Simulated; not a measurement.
A run for the program: U-wB97X-V/aug-cc-pV(T+d)Z on LiCl, a point of a bond scan (R = 3.025 Å). Files ending in .json are basis or fitting sets from the Basis Set Exchange.

Input:
```yaml
crystal:
  periodic: [false, false, false]
  atoms:
    - {symbol: Li, position_ang: [-0.00000000, -0.00000000, -1.71432359]}
    - {symbol: Cl, position_ang: [0.00000000, 0.00000000, 1.31095333]}
basis:
  gaussian:
    orbitals: aug-cc-pV_T+d_Z.json
hamiltonian:
  xc: {name: wB97X-V}
magnetization: {spin_polarized: true, initial_magnetization: 0}
```

Output:

```
WARN dft: RAYON_NUM_THREADS=1 ignored (pool sized by the plan → 1); use --threads N
Functional definition: wB97X-V
integrals: 0.03 GiB planned
532 factors; their error is unknown
integrals: 0.07 GiB planned
173 factors; integrals over basis functions are off by at most 1.3e-4 eV
mean field: 0.44 GiB planned
mean field evaluation 1: about -12724.9670 eV, gradient 1.5e1 eV
mean field evaluation 2: about -12725.8373 eV, gradient 1.3e1 eV
mean field evaluation 4: about -12726.4713 eV, gradient 2.3e-1 eV
mean field evaluation 8: about -12726.4594 eV, gradient 2.1e-2 eV
mean field evaluation 16: about -12726.4594 eV, gradient 5.4e-6 eV
mean field -12726.45936258 eV, -467.6887552710 hartree, gradient 5.4e-6 eV, S^2 0.000000; 0 other end points of the search recorded, 0 dependent functions left out
reference -12726.45936060 eV, -467.6887551981 hartree; 10, 10 occupied and 91, 91 virtual orbitals, 532 factors
Total energy: -12726.45936060 eV, -467.6887551981 hartree
```

The run converged.

Cost: very roughly 2.4 core-seconds.
